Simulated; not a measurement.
System: chalcopyrite CdSnP2. Method: PBE+SOC (PAW).

Settings: plane-wave cutoff 520 eV, 8×8×8 k mesh, Fermi–Dirac smearing 0.01 eV, PAW data made under PBE.

The volume scan:

```tsv
V (Å³/atom)	E − E_lowest (meV/atom)	P (GPa)
25.121	7.96	2.552
25.644	1.88	1.194
26.168	0.00	-0.018
26.691	1.85	-1.098
27.215	7.04	-2.061
```

Q: Estimate the bulk modulus from the pressures at 25.644 and 26.691 Å³/atom, and compare it with a fit to all energies.

A: B = −V dP/dV. Between V = 25.644 and 26.691 Å³/atom, dP/dV = (-1.098 − (1.194))/(26.691 − 25.644) = -2.19 GPa per Å³/atom; at the midpoint 26.167 Å³/atom this gives B ≈ 57.3 GPa. The third-order Birch–Murnaghan fit gives V0 = 26.160 Å³/atom, B0 = 57.2 GPa, B′ = 4.7, which lies within 1 % of that estimate.

Shape and atoms are relaxed at each volume.

Note: the relaxation could not lower the start's symmetry, so the cell can be a saddle point above a distorted one; the bulk modulus comes from volumes at which shape and atoms were relaxed.

Static lattice: no zero-point or thermal effects.
